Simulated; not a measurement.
The gradient vanishes at this geometry of SiH2 (point group C2v).

```xyz
3

Si     0.0000     0.0000    -0.7223
H      1.0927     0.0000     0.3611
H     -1.0927     0.0000     0.3611
```
Charge 0, spin multiplicity 1.

**Question.** Minimum or saddle, according to PBE-D3(BJ)/def2-TZVP, restricted?

**Answer.** Minimum. Vibrational wavenumbers (cm⁻¹): 975, 1974, 1980. The finite-difference Hessian keeps the D3 coordination weights fixed.
